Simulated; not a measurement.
Input file:

```yaml
crystal:
  periodic: [false, false, false]
  atoms:
    - {symbol: N, position_ang: [0.000000, 0.000000, 0.290233]}
    - {symbol: Mg, position_ang: [0.000000, 0.000000, -1.591467]}
    - {symbol: H, position_ang: [0.000000, 0.000000, 1.301233]}
basis:
  gaussian: {orbitals: 6-31G}
magnetization: {spin_polarized: false, initial_magnetization: 2}
correlation: {method: fic_mrcisd_q, electrons: outside_noble_gas, active_space: {window: {electrons: 4, orbitals: 6}, states: [{multiplicity: 3, weights: [1, 0.5, 1, 0.5]}, {multiplicity: 5, weights: [1]}]}}
```

```sh
$ dft run in.yaml --threads 1 --pin off --events-out ev --progress --plain --max-ram 2393MiB
```

Output:

```
501 factors; integrals over basis functions are off by at most 1.4e-7 eV
mean field evaluation 1: about -6925.0390 eV, gradient 2.1e1 eV
mean field evaluation 2: about -6925.0804 eV, gradient 2.1e1 eV
mean field evaluation 4: about -6926.6657 eV, gradient 2.9e0 eV
mean field evaluation 8: about -6926.7269 eV, gradient 2.6e-1 eV
mean field evaluation 16: about -6926.6128 eV, gradient 3.8e0 eV
mean field evaluation 32: about -6924.9474 eV, gradient 9.5e-7 eV
mean field -6926.72763760 eV, -254.5525455771 hartree, gradient 2.7e-6 eV, S^2 2.000000; 5 other end points of the search recorded, 0 dependent functions left out
reference -6926.72763760 eV, -254.5525455771 hartree; 11, 9 occupied and 13, 15 virtual orbitals, 501 factors
state -6926.93400525 eV, -254.5601294485 hartree
state -6926.66450653 eV, -254.5502255533 hartree
state -6925.49152511 eV, -254.5071192812 hartree
state -6923.16686651 eV, -254.4216896533 hartree
contracted CI cycle   1: correlation 0.00000000 eV, 0.0000000000 hartree, residual 1.32e1 eV
contracted CI cycle   2: correlation -2.37645992 eV, -0.0873332911 hartree, residual 2.86e0 eV
contracted CI cycle   3: correlation -2.53399302 eV, -0.0931225258 hartree, residual 7.58e-1 eV
contracted CI cycle   4: correlation -2.54629188 eV, -0.0935745006 hartree, residual 2.07e-1 eV
...
state -6926.93400525 eV, -254.5601294485 hartree; corrected -6929.61666581 eV, -254.6587154055 hartree
...
state -6926.66450653 eV, -254.5502255533 hartree; corrected -6929.52743247 eV, -254.6554361409 hartree
...
state -6925.49152511 eV, -254.5071192812 hartree; corrected -6927.83471077 eV, -254.5932297656 hartree
...
contracted CI cycle  11: correlation -2.29439085 eV, -0.0843173086 hartree, residual 6.34e-4 eV
state -6923.16686651 eV, -254.4216896533 hartree; corrected -6925.57285106 eV, -254.5101079546 hartree
state -6923.93596272 eV, -254.4499534178 hartree
contracted CI cycle   1: correlation 0.00000000 eV, 0.0000000000 hartree, residual 1.19e1 eV
contracted CI cycle   2: correlation -1.98126688 eV, -0.0728102148 hartree, residual 2.02e0 eV
contracted CI cycle   3: correlation -2.06798893 eV, -0.0759971913 hartree, residual 5.98e-1 eV
contracted CI cycle   4: correlation -2.07559420 eV, -0.0762766801 hartree, residual 1.80e-1 eV
contracted CI cycle   5: correlation -2.07642850 eV, -0.0763073400 hartree, residual 6.74e-2 eV
contracted CI cycle   6: correlation -2.07654830 eV, -0.0763117425 hartree, residual 2.69e-2 eV
contracted CI cycle   7: correlation -2.07656808 eV, -0.0763124694 hartree, residual 9.34e-3 eV
contracted CI cycle   8: correlation -2.07657031 eV, -0.0763125515 hartree, residual 2.81e-3 eV
contracted CI cycle   9: correlation -2.07657051 eV, -0.0763125586 hartree, residual 8.90e-4 eV
state -6923.93596272 eV, -254.4499534178 hartree; corrected -6926.09363709 eV, -254.5292464884 hartree
Total energy: -6927.77378886 eV, -254.5909909268 hartree
```

Natural occupations, averaged over the states: 1.2132 1.1922 1.1196 0.4068 0.0422 0.0259.

The total printed last is the weighted mean of the 5 states, 1.843 eV above the lowest of them, and is no single state's energy.

Ran on 1 thread of Arm Neoverse V2, shared host: 2.4 s wall, 0.18 GiB peak host memory.
